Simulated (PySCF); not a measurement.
**Level of theory and bond dissociation enthalpies: n-butane**

Structure: `CCCC` (C4H10). Numbering: `[CH3:1][CH2:2][CH2:3][CH3:4]`

All levels share the PBE0-D3(BJ)/def2-SVP structures and the GFN2-xTB thermal terms; only the single-point energies (PySCF) change. Values are bond dissociation enthalpies (298 K, kJ/mol).

| level | C2–C3 | C1–C2 | C2–H | C1–H | abs. error | time |
| --- | --- | --- | --- | --- | --- | --- |
| M06-L/def2-TZVP (grid 3) | 341 | 363 | 389 | 408 | 24.9 | 120 s |
| CAM-B3LYP-D3(BJ)/def2-TZVP | 346 | 360 | 400 | 414 | 19.8 | 42 s |
| PBE0-D3(BJ)/pcseg-2 | 351 | 365 | 391 | 406 | 15.1 | 64 s |
| PBE0-D3(BJ)/def2-TZVP | 351 | 366 | 391 | 406 | 14.4 | – |
| M06/def2-TZVP (grid 3) | 351 | 369 | 398 | 414 | 14.2 | 95 s |
| PBE-D3(BJ)/def2-TZVP | 353 | 370 | 390 | 406 | 12.4 | 58 s |
| PBE0-D3(BJ)/aug-cc-pVDZ | 356 | 369 | 389 | 403 | 9.8 | 36 s |
| PBE0-D3(BJ)/6-31G | 359 | 375 | 396 | 412 | 6.5 | 7.1 s |
| PBE0-D3(BJ)/cc-pVDZ | 361 | 376 | 391 | 405 | 5.0 | 15 s |
| PBE0-D3(BJ)/def2-SVPD | 362 | 377 | 391 | 407 | 3.9 | 28 s |
| PBE0-D3(BJ)/def2-SV(P) | 366 | 382 | 387 | 402 | 0.5 | 9.7 s |
| LDA/def2-TZVP | 422 | 443 | 435 | 455 | 56.0 | 44 s |
| ATcT 1.112 | 366 | n/a | n/a | n/a |  |  |

Times are wall times for all single points of a level on 1 thread of Arm Neoverse V1, a shared host; the dash marks the run that also made the structures. LDA, M06-L, PBE ran on a slower path of this set-up, which computes the density-fitting integrals anew in every SCF cycle while the other levels store them. So the times needn't show the usual order of cost, and those levels read slower than they are.

The widest spread is that of C1–C2: 84 kJ/mol, from 360 to 443.

A small basis comes closest here by cancellation of errors.

Differences come from unrounded values, so a last digit can differ from that of the printed terms.
